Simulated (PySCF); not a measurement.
CH₄S, charge -1, doublet, at the geometry of the source list (a state made from the parent by changing its charge; the spin is typed, not shown lowest) (a gas-phase anion, which may not be bound at this level), with bond 3-1 at 2.4 times its length; CASSCF(3,5)/6-31G (PySCF).

Input for PySCF:
```python
from pyscf import gto, scf, mcscf
import numpy

mol = gto.Mole()
mol.atom = '''
    C    -0.50420000   -0.01230000    0.00830000
    S     1.12850000    0.78910000   -0.08710000
    H    -0.74732000   -1.24902000    2.28998000
    H    -1.23960000    0.78280000   -0.06180000
    H    -0.62330000   -0.70160000   -0.82170000
    H     1.84400000   -0.33050000    0.00330000
'''
mol.basis = '6-31g'
mol.charge = -1
mol.spin = 1
mol.verbose = 4
mol.build()

mf = scf.ROHF(mol)
mf.kernel()
mc = mcscf.CASSCF(mf, 5, 3)
mc.fix_spin_(ss=0.75)
mc.kernel()
occ = numpy.linalg.eigvalsh(mc.fcisolver.make_rdm1(mc.ci, mc.ncas, mc.nelecas))[::-1]
ss = mc.fcisolver.spin_square(mc.ci, mc.ncas, mc.nelecas)[0]
print('natural occupations', occ.round(4), ' <S^2>', round(ss, 4))
```

What the program printed (banner, timings and long lists left out):

```
PySCF version 2.14.0

[INPUT] verbose = 4
[INPUT] num. atoms = 6
[INPUT] num. electrons = 27
[INPUT] charge = -1
[INPUT] spin (= nelec alpha-beta = 2S) = 1
[INPUT] symmetry False subgroup None
[INPUT] Mole.unit = angstrom
[INPUT] Symbol           X                Y                Z      unit          X                Y                Z       unit  Magmom
[INPUT]  1 C     -0.504200000000  -0.012300000000   0.008300000000 AA   -0.952799912006  -0.023243631332   0.015684726834 Bohr   0.0
[INPUT]  2 S      1.128500000000   0.789100000000  -0.087100000000 AA    2.132555931572   1.491182884894  -0.164595145450 Bohr   0.0
[INPUT]  3 H     -0.747320000000  -1.249020000000   2.289980000000 AA   -1.412230127410  -2.360305724104   4.327435030732 Bohr   0.0
[INPUT]  4 H     -1.239600000000   0.782800000000  -0.061800000000 AA   -2.342504504011   1.479277610310  -0.116785074498 Bohr   0.0
[INPUT]  5 H     -0.623300000000  -0.701600000000  -0.821700000000 AA   -1.177866293441  -1.325831848995  -1.552787956555 Bohr   0.0
[INPUT]  6 H      1.844000000000  -0.330500000000   0.003300000000 AA    3.484654973698  -0.624554484169   0.006236096211 Bohr   0.0

nuclear repulsion = 53.2042446533192
number of shells = 20
number of NR pGTOs = 84
number of NR cGTOs = 30
basis = 6-31g
ecp = {}

******** <class 'pyscf.scf.rohf.ROHF'> ********
method = ROHF
initial guess = minao
damping factor = 0
level_shift factor = 0
DIIS = <class 'pyscf.scf.diis.CDIIS'>
diis_start_cycle = 1
diis_space = 8
diis_damp = 0
SCF conv_tol = 1e-09
SCF conv_tol_grad = None
SCF max_cycles = 50
direct_scf = True
direct_scf_tol = 1e-13
num. doubly occ = 13  num. singly occ = 1
Set gradient conv threshold to 3.16228e-05
init E= -437.307220704942
  HOMO = -0.0943847586233142  LUMO = 0.11271859396969  gap/eV = 5.63557
cycle= 1 E= -437.407304745243  delta_E= -0.1  |g|= 0.239  |ddm|= 1.56
  HOMO = 0.136928419297643  LUMO = 0.338350605062278  gap/eV = 5.48098
cycle= 2 E= -437.445646743417  delta_E= -0.0383  |g|= 0.0865  |ddm|= 0.502
  HOMO = 0.136076765057116  LUMO = 0.360567390026017  gap/eV = 6.10870
cycle= 3 E= -437.448393783009  delta_E= -0.00275  |g|= 0.0365  |ddm|= 0.131
  HOMO = 0.124492271023604  LUMO = 0.36020153335717  gap/eV = 6.41398
cycle= 4 E= -437.449506487415  delta_E= -0.00111  |g|= 0.0213  |ddm|= 0.0652
  HOMO = 0.125321109013062  LUMO = 0.362602523644221  gap/eV = 6.45676
cycle= 5 E= -437.450257858928  delta_E= -0.000751  |g|= 0.0186  |ddm|= 0.0534
  HOMO = 0.125090425374852  LUMO = 0.36293287772411  gap/eV = 6.47202
cycle= 6 E= -437.450344290934  delta_E= -8.64e-05  |g|= 0.0187  |ddm|= 0.00592
  HOMO = 0.135434732779885  LUMO = 0.354254988166619  gap/eV = 5.95440
cycle= 7 E= -437.448091399612  delta_E= 0.00225  |g|= 0.018  |ddm|= 0.171
  HOMO = 0.136054547193007  LUMO = 0.352576865169493  gap/eV = 5.89187
cycle= 8 E= -437.447728726963  delta_E= 0.000363  |g|= 0.0183  |ddm|= 0.0315
  HOMO = 0.158965581015034  LUMO = 0.355552979312919  gap/eV = 5.34942
cycle= 9 E= -437.448157778453  delta_E= -0.000429  |g|= 0.0202  |ddm|= 0.064
  HOMO = 0.158081618448479  LUMO = 0.34534542417115  gap/eV = 5.09571
cycle= 10 E= -437.446020335363  delta_E= 0.00214  |g|= 0.031  |ddm|= 0.186
  HOMO = 0.161573501572016  LUMO = 0.324909170460886  gap/eV = 4.44459
cycle= 11 E= -437.435465627353  delta_E= 0.0106  |g|= 0.0776  |ddm|= 0.425
  HOMO = 0.149450442516254  LUMO = 0.334069711166439  gap/eV = 5.02375
cycle= 12 E= -437.441732421401  delta_E= -0.00627  |g|= 0.04  |ddm|= 0.168
  HOMO = 0.122938154905942  LUMO = 0.330469802572642  gap/eV = 5.64722
cycle= 13 E= -437.436810849959  delta_E= 0.00492  |g|= 0.0466  |ddm|= 0.157
  HOMO = 0.121499543318266  LUMO = 0.331410933770071  gap/eV = 5.71198
cycle= 14 E= -437.43697048629  delta_E= -0.00016  |g|= 0.0429  |ddm|= 0.0122
  HOMO = 0.134182953059332  LUMO = 0.326655735148584  gap/eV = 5.23745
cycle= 15 E= -437.434099693975  delta_E= 0.00287  |g|= 0.0625  |ddm|= 0.0653
  HOMO = 0.12306536550647  LUMO = 0.330177691606902  gap/eV = 5.63581
cycle= 16 E= -437.436652239698  delta_E= -0.00255  |g|= 0.0458  |ddm|= 0.0545
  HOMO = 0.136225666262959  LUMO = 0.318596921344317  gap/eV = 4.96257
cycle= 17 E= -437.42028801567  delta_E= 0.0164  |g|= 0.113  |ddm|= 0.246
  HOMO = 0.123236831519589  LUMO = 0.345504118866933  gap/eV = 6.04820
cycle= 18 E= -437.444242590699  delta_E= -0.024  |g|= 0.0294  |ddm|= 0.54
  HOMO = 0.131285849246197  LUMO = 0.348754870981843  gap/eV = 5.91763
cycle= 19 E= -437.444313862345  delta_E= -7.13e-05  |g|= 0.0407  |ddm|= 0.0489
  HOMO = 0.119222351111098  LUMO = 0.344314499202051  gap/eV = 6.12507
cycle= 20 E= -437.444730567707  delta_E= -0.000417  |g|= 0.0177  |ddm|= 0.0612
  HOMO = 0.129543747210743  LUMO = 0.35091029446402  gap/eV = 6.02369
cycle= 21 E= -437.446008143161  delta_E= -0.00128  |g|= 0.0242  |ddm|= 0.12
  HOMO = 0.132666323283381  LUMO = 0.353766267659665  gap/eV = 6.01644
cycle= 22 E= -437.446483793661  delta_E= -0.000476  |g|= 0.0273  |ddm|= 0.0531
  HOMO = 0.118640297067704  LUMO = 0.336624363263452  gap/eV = 5.93165
cycle= 23 E= -437.441083312381  delta_E= 0.0054  |g|= 0.0276  |ddm|= 0.345
  HOMO = 0.122931716994627  LUMO = 0.340943843044199  gap/eV = 5.93241
cycle= 24 E= -437.443950772295  delta_E= -0.00287  |g|= 0.0172  |ddm|= 0.122
  HOMO = 0.129931696302204  LUMO = 0.345516860098374  gap/eV = 5.86637
cycle= 25 E= -437.444748496384  delta_E= -0.000798  |g|= 0.0232  |ddm|= 0.0761
  HOMO = 0.125357967799639  LUMO = 0.342920059555073  gap/eV = 5.92017
cycle= 26 E= -437.444073916262  delta_E= 0.000675  |g|= 0.0213  |ddm|= 0.0507
  HOMO = 0.124949890917264  LUMO = 0.341935759244508  gap/eV = 5.90449
cycle= 27 E= -437.44367552108  delta_E= 0.000398  |g|= 0.0223  |ddm|= 0.0217
  HOMO = 0.124557352613379  LUMO = 0.340412054093778  gap/eV = 5.87371
cycle= 28 E= -437.443014889107  delta_E= 0.000661  |g|= 0.0238  |ddm|= 0.034
  HOMO = 0.123087334140103  LUMO = 0.338971249205145  gap/eV = 5.87450
cycle= 29 E= -437.442447839713  delta_E= 0.000567  |g|= 0.024  |ddm|= 0.0299
  HOMO = 0.126442398286806  LUMO = 0.345235264913314  gap/eV = 5.95366
cycle= 30 E= -437.444690609677  delta_E= -0.00224  |g|= 0.0223  |ddm|= 0.13
  HOMO = 0.125685837160721  LUMO = 0.348507378046869  gap/eV = 6.06328
cycle= 31 E= -437.445701796943  delta_E= -0.00101  |g|= 0.0205  |ddm|= 0.0727
  HOMO = 0.128274452458042  LUMO = 0.350792670392823  gap/eV = 6.05503
cycle= 32 E= -437.446196530563  delta_E= -0.000495  |g|= 0.0213  |ddm|= 0.0444
  HOMO = 0.124576443930476  LUMO = 0.344902104685059  gap/eV = 5.99537
cycle= 33 E= -437.444862089197  delta_E= 0.00133  |g|= 0.0189  |ddm|= 0.114
  HOMO = 0.122375100398309  LUMO = 0.340446156192719  gap/eV = 5.93402
cycle= 34 E= -437.443077605634  delta_E= 0.00178  |g|= 0.0222  |ddm|= 0.105
  HOMO = 0.119543290425876  LUMO = 0.336863168561813  gap/eV = 5.91358
cycle= 35 E= -437.441308541904  delta_E= 0.00177  |g|= 0.0262  |ddm|= 0.074
  HOMO = 0.120919058338973  LUMO = 0.342472494333977  gap/eV = 6.02878
cycle= 36 E= -437.443854889739  delta_E= -0.00255  |g|= 0.0202  |ddm|= 0.112
  HOMO = 0.120930862478076  LUMO = 0.34104832334742  gap/eV = 5.98970
cycle= 37 E= -437.443169916032  delta_E= 0.000685  |g|= 0.0223  |ddm|= 0.0347
  HOMO = 0.123896893322192  LUMO = 0.330973176253711  gap/eV = 5.63483
cycle= 38 E= -437.434751303195  delta_E= 0.00842  |g|= 0.049  |ddm|= 0.248
  HOMO = 0.120448656297347  LUMO = 0.332872341190905  gap/eV = 5.78034
cycle= 39 E= -437.43708957781  delta_E= -0.00234  |g|= 0.0406  |ddm|= 0.0493
  HOMO = 0.131297855635654  LUMO = 0.345562801999762  gap/eV = 5.83045
cycle= 40 E= -437.444311252786  delta_E= -0.00722  |g|= 0.0289  |ddm|= 0.289
  HOMO = 0.136896236761977  LUMO = 0.3534329236767  gap/eV = 5.89226
cycle= 41 E= -437.44606719786  delta_E= -0.00176  |g|= 0.0341  |ddm|= 0.157
  HOMO = 0.120387419065531  LUMO = 0.335488078835364  gap/eV = 5.85319
cycle= 42 E= -437.439323409474  delta_E= 0.00674  |g|= 0.0347  |ddm|= 0.376
  HOMO = 0.119508195909984  LUMO = 0.335367813751989  gap/eV = 5.87384
cycle= 43 E= -437.439164014865  delta_E= 0.000159  |g|= 0.0351  |ddm|= 0.00551
  HOMO = 0.119147096214184  LUMO = 0.336714204773802  gap/eV = 5.92030
cycle= 44 E= -437.440234886764  delta_E= -0.00107  |g|= 0.0322  |ddm|= 0.0322
  HOMO = 0.122501155883915  LUMO = 0.322623158986997  gap/eV = 5.44560
cycle= 45 E= -437.413545414671  delta_E= 0.0267  |g|= 0.113  |ddm|= 0.416
  HOMO = 0.13699356219256  LUMO = 0.318901049215219  gap/eV = 4.94995
cycle= 46 E= -437.405090559  delta_E= 0.00845  |g|= 0.143  |ddm|= 0.0771
  HOMO = 0.130867259682562  LUMO = 0.325718137972228  gap/eV = 5.30216
cycle= 47 E= -437.41995632047  delta_E= -0.0149  |g|= 0.0931  |ddm|= 0.152
  HOMO = 0.132541135029412  LUMO = 0.335858013042962  gap/eV = 5.53253
cycle= 48 E= -437.436549607041  delta_E= -0.0166  |g|= 0.0476  |ddm|= 0.267
  HOMO = 0.134151646912239  LUMO = 0.350250147990041  gap/eV = 5.88034
cycle= 49 E= -437.442721564618  delta_E= -0.00617  |g|= 0.0594  |ddm|= 0.284
  HOMO = 0.130849723802078  LUMO = 0.34873749572975  gap/eV = 5.92903
cycle= 50 E= -437.443226833851  delta_E= -0.000505  |g|= 0.0501  |ddm|= 0.0187
SCF not converged.
SCF energy = -437.443226833851

******** <class 'pyscf.mcscf.mc1step.CASSCF'> ********
CAS (2e+1e, 5o), ncore = 12, nvir = 13
max_cycle_macro = 50
max_cycle_micro = 4
conv_tol = 1e-07
conv_tol_grad = None
orbital rotation max_stepsize = 0.02
orbital rotation threshold for CI restart = 0.01
augmented hessian ah_max_cycle = 30
augmented hessian ah_conv_tol = 1e-12
augmented hessian ah_linear dependence = 1e-14
augmented hessian ah_level shift = 1e-08
augmented hessian ah_start_tol = 2.5
augmented hessian ah_start_cycle = 3
augmented hessian ah_grad_trust_region = 3
kf_trust_region = 3
kf_interval = 4
ci_response_space = 4
ci_grad_trust_region = 3
with_dep4 0
natorb = False
canonicalization = True
sorting_mo_energy = False
ao2mo_level = 2
internal_rotation = False
******** <class 'pyscf.fci.addons.SpinPenaltyFCISolver'> ********
max. cycles = 50
conv_tol = 1e-08
davidson only = True
linear dependence = 1e-12
level shift = 0.001
max iter space = 12
nroots = 1
pspace_size = 400
spin = None
CASCI E = -437.447928427513  S^2 = 0.7500000
Set conv_tol_grad to 0.000316228
macro iter   1 ( 21 JK    4 micro), CASSCF E = -437.458578807785  dE = -1.06503803e-02  S^2 = 0.7500000
               |grad[o]|=0.0318  |grad[c]|=0.0142  |ddm|=0.162  |maxRot[o]|=0.308
macro iter   2 ( 21 JK    4 micro), CASSCF E = -437.471702067133  dE = -1.31232593e-02  S^2 = 0.7500000
               |grad[o]|=0.0529  |grad[c]|=0.0177  |ddm|=0.109  |maxRot[o]|=0.306
macro iter   3 ( 21 JK    4 micro), CASSCF E = -437.476621653029  dE = -4.91958590e-03  S^2 = 0.7500000
               |grad[o]|=0.0344  |grad[c]|=0.00834  |ddm|=0.059  |maxRot[o]|=0.296
macro iter   4 ( 16 JK    4 micro), CASSCF E = -437.477420247293  dE = -7.98594264e-04  S^2 = 0.7500000
               |grad[o]|=0.0157  |grad[c]|=0.00309  |ddm|=0.0342  |maxRot[o]|=0.208
macro iter   5 ( 16 JK    4 micro), CASSCF E = -437.477441379122  dE = -2.11318291e-05  S^2 = 0.7500000
               |grad[o]|=0.00209  |grad[c]|=0.000286  |ddm|=0.00556  |maxRot[o]|=0.0465
macro iter   6 (  5 JK    1 micro), CASSCF E = -437.477441403434  dE = -2.43124987e-08  S^2 = 0.7500000
               |grad[o]|=7.83e-05  |grad[c]|=6.13e-05  |ddm|=4.65e-05  |maxRot[o]|=0.000905
1-step CASSCF converged in   6 macro (100 JK  21 micro) steps
CASSCF canonicalization
Density matrix diagonal elements [1.74289388 1.22026543 0.00725142 0.02319936 0.00638991]
CASSCF energy = -437.477441403434
CASCI E = -437.477441403434  E(CI) = -1.40324967644187  S^2 = 0.7500000
natural occupations [1.9718 1.0008 0.019  0.005  0.0033]  <S^2> 0.75
```

Convergence was not reached.
